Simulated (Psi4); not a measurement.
**OH (SMILES [OH]) at U-r2SCAN/cc-pVTZ-DK (sfX2C, sweep point 2)**

What is the vertical electron affinity of OH at U-r2SCAN/cc-pVTZ-DK (sfX2C, sweep point 2)? 

Program for the calculation: Psi4 1.11.

## 1. Starting point

OH: 2 atoms, total charge 0, spin state doublet. As SMILES, `[OH]`. Geometry: relaxed at GFN2-xTB.

Bond lengths: O1–H2 0.963 Å.

## 2. A single-point energy at U-r2SCAN/cc-pVTZ-DK (sfX2C, sweep point 2)

job.in reads:

```
memory 1600 mb

molecule mol {
  0 2
  O      0.411770    -0.131830     0.212430
  H     -0.411770     0.131830    -0.212430
  symmetry c1
}

set globals {
  basis                cc-pVTZ-DK
  reference            uks
  puream               true
  scf_type             pk
  dft_radial_points    99
  dft_spherical_points 590
  maxiter              150
  relativistic         x2c
}

energy('r2scan')
```

Launch:

```bash
psi4 -n 1 job.in job.out
```

job.out:

```text
[...]
  Running in c1 symmetry.
[...]
  Nuclear repulsion =    4.394007617076014
[...]
  Multiplicity = 2
[...]
  Nalpha       = 5
  Nbeta        = 4
[...]
    Number of basis functions: 44
[...]
    WARNING: The X2C and Dirac Hamiltonians have substatially different eigenvalues!
             This is probably caused by the recontraction of the basis set.
[...]
   @UKS iter   1:   -75.72443839605711   -3.19742e-01   8.98772e-03 ADIIS/DIIS
[...]
   @UKS iter   8:   -75.77824710298572   -2.08399e-09   1.83468e-07 DIIS
[...]
   @S^2 Observed:                7.532927363E-01
[...]
    Orbital Energies [Eh]
    ---------------------
    Alpha Occupied:
       1A    -19.032826     2A     -0.983599     3A     -0.437319
       4A     -0.382049     5A     -0.298015
    Alpha Virtual:
       6A      0.051986     7A      0.383578     8A      0.544961
       9A      0.551967    10A      0.580468    11A      0.717290
      12A      0.734738    13A      0.872890    14A      1.319435
      15A      1.413612    16A      1.414024    17A      1.759032
      18A      1.802060    19A      1.933641    20A      2.496483
      21A      3.318139    22A      3.318188    23A      3.372062
      24A      3.417691    25A      3.711493    26A      3.743751
[...]
  @UKS Final Energy:   -75.77824710298572
   => Energetics <=
    Nuclear Repulsion Energy =              4.3940076170760136
    One-Electron Energy =                -112.8549355974080441
    Two-Electron Energy =                  41.5651912657028930
    DFT Exchange-Correlation Energy =      -8.8825103883565841
    Empirical Dispersion Energy =           0.0000000000000000
    VV10 Nonlocal Energy =                  0.0000000000000000
    Total Energy =                        -75.7782471029857163
[...]
 Multipole Moments:
 ------------------------------------------------------------------------------------
     Multipole            Electronic (a.u.)      Nuclear  (a.u.)        Total (a.u.)
 ------------------------------------------------------------------------------------
 L = 1.  Multiply by 2.5417464519 to convert [e a0] to [Debye]
 Dipole X            :         -0.0000000            0.0000000           -0.0000000
 Dipole Y            :         -0.0000000           -0.0000000           -0.0000000
 Dipole Z            :          0.1920602           -0.8493960           -0.6573357
 Magnitude           :                                                    0.6573357
[...]
```

It took 9 s on 1 thread of AMD EPYC 7B13 (Zen 3), shared host; peak memory 0.59 GiB.

## 3. The singlet anion

job.dat reads:

```
memory 1.6 GB

molecule {
  -1 1
  O      0.411770    -0.131830     0.212430
  H     -0.411770     0.131830    -0.212430
  symmetry c1
}

set {
  basis cc-pVTZ-DK
  reference rks
  puream true
  scf_type pk
  dft_radial_points 99
  dft_spherical_points 590
  relativistic x2c
}

energy('r2scan')
```

Launch:

```bash
psi4 job.dat job.out -n 1
```

job.out:

```text
[...]
  Running in c1 symmetry.
[...]
  Nuclear repulsion =    4.394007617076014
[...]
  Multiplicity = 1
[...]
  Nalpha       = 5
  Nbeta        = 5
[...]
    Number of basis functions: 44
[...]
    WARNING: The X2C and Dirac Hamiltonians have substatially different eigenvalues!
             This is probably caused by the recontraction of the basis set.
[...]
   @RKS iter   1:   -75.46519454780685   -6.04986e-02   2.17114e-02 DIIS/ADIIS
[...]
   @RKS iter   8:   -75.79936931355036   -2.56445e-09   1.04218e-07 DIIS
[...]
    Orbital Energies [Eh]
    ---------------------
    Doubly Occupied:
       1A    -18.508658     2A     -0.482793     3A      0.010410
       4A      0.157649     5A      0.157649
[...]
  @RKS Final Energy:   -75.79936931355036
   => Energetics <=
    Nuclear Repulsion Energy =              4.3940076170760136
    One-Electron Energy =                -117.0964805081439124
    Two-Electron Energy =                  46.0994156297716344
    DFT Exchange-Correlation Energy =      -9.1963120522540898
    Empirical Dispersion Energy =           0.0000000000000000
    VV10 Nonlocal Energy =                  0.0000000000000000
    Total Energy =                        -75.7993693135503577
[...]
 Multipole Moments:
 ------------------------------------------------------------------------------------
     Multipole            Electronic (a.u.)      Nuclear  (a.u.)        Total (a.u.)
 ------------------------------------------------------------------------------------
 L = 1.  Multiply by 2.5417464519 to convert [e a0] to [Debye]
 Dipole X            :         -0.0000000            0.0000000           -0.0000000
 Dipole Y            :         -0.0000000           -0.0000000           -0.0000000
 Dipole Z            :          0.4178674           -0.8493960           -0.4315286
 Magnitude           :                                                    0.4315286
[...]
```

Run time: 6.3 s. Hardware: 1 thread of AMD EPYC 7B13 (Zen 3), shared host; peak memory 0.58 GiB.

## 4. Results

Level: U-r2SCAN/cc-pVTZ-DK (sfX2C, sweep point 2).

| quantity | value |
| --- | --- |
| doublet OH: total energy | -75.77825 Eh |
| doublet OH: dipole moment | 1.67 D |
| doublet OH: HOMO energy (highest over α and β) | -7.43 eV |
| doublet OH: LUMO energy (lowest over α and β) | -5.08 eV |
| doublet OH: ⟨S²⟩ | 0.753 |
| singlet anion: total energy | -75.79937 Eh |
| singlet anion: HOMO energy | 4.29 eV |
| singlet anion: LUMO energy | 9.30 eV |
| singlet anion: HOMO–LUMO gap (to an unbound level, set by the basis) | 5.01 eV |
| vertical electron affinity (to the singlet anion) | 0.575 eV |

**Reading.** At fixed nuclei the extra electron is bound by 0.57 eV (55.5 kJ/mol). The basis has no diffuse functions, so the error can pass this value. The HOMO (singlet anion) lies at positive energy, 4.29 eV, as semi-local functionals often give for anions; only total energies tell whether the electron is bound.
